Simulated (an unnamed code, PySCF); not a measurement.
Stretching the Na1–F2 bond in NaF (multiplicity 1 held). Energies count from the point at 1.927 Å.


R- and RO- levels are restricted; in cc, def2 and unpolarised 6-31G sets they are followed outwards from rest. U- levels take the lowest unrestricted solution at each point, which mixes spins at long bonds. Left out are points that failed, MP2 points that dive below the minimum, coupled-cluster points behind a jump of the amplitudes or a sharp parting from full CI or MRCI, small-basis points behind a change of solution, and semi-empirical points at long bonds. Curves can end on different states.

Correlated levels freeze the cores. Rows in 3-21G, 6-31G* carry no dispersion term and start afresh at each structure (6-31G* with six Cartesian d functions).

Programs: unnamed code (Gaussian orbitals); PySCF for 3-21G rows, 6-31G* rows. Values without a source in brackets are computed.

Energies in kcal/mol.

| R (Å) | R-HF/3-21G | R-HF/6-31G* | U-wB97X-V/def2-TZVPPD | R-MP2/def2-TZVPPD | U-MP2/def2-TZVPPD |
|---|---|---|---|---|---|
| 1.542 | 31.6 | 35.9 | 39.9 | 43.1 | 43.1 |
| 1.734 | 2.8 | 4.4 | 7.3 | 8.4 | 8.4 |
| 1.927 | 0.0 | 0.0 | 0.0 | 0.0 | 0.0 |
| 2.120 | 6.3 | 5.6 | 3.0 | 2.3 | 2.3 |
| 2.312 | 15.6 | 14.8 | 10.0 | 8.5 | 8.5 |
| 2.601 | 30.9 | 30.4 | 22.3 | 20.1 | 20.1 |
| 2.891 | 46.6 | 45.7 | 34.1 | 31.6 | 31.6 |
| 3.372 | 71.1 | 68.5 | 51.0 | 48.2 | 48.2 |
| 3.854 | 90.5 | 86.3 | 64.2 | 61.3 | 61.3 |
| 4.432 | 106.6 | 101.1 | 76.4 | 73.4 | 117.4 |
| 5.203 | 120.4 | 114.3 | 88.3 | 85.2 | 118.1 |
| 6.166 | 132.7 | 126.3 | 98.3 | 95.6 | 118.2 |
| 7.708 | left out | left out | 105.9 | 106.5 | 118.3 |

Doubts at one or more of the structures used: a restricted determinant that unrestricted orbitals would lower (R-HF/3-21G, R-HF/6-31G*, R-MP2/def2-TZVPPD); a spin-contaminated determinant (U-wB97X-V/def2-TZVPPD, U-MP2/def2-TZVPPD).

The unnamed code is an electronic-structure program.
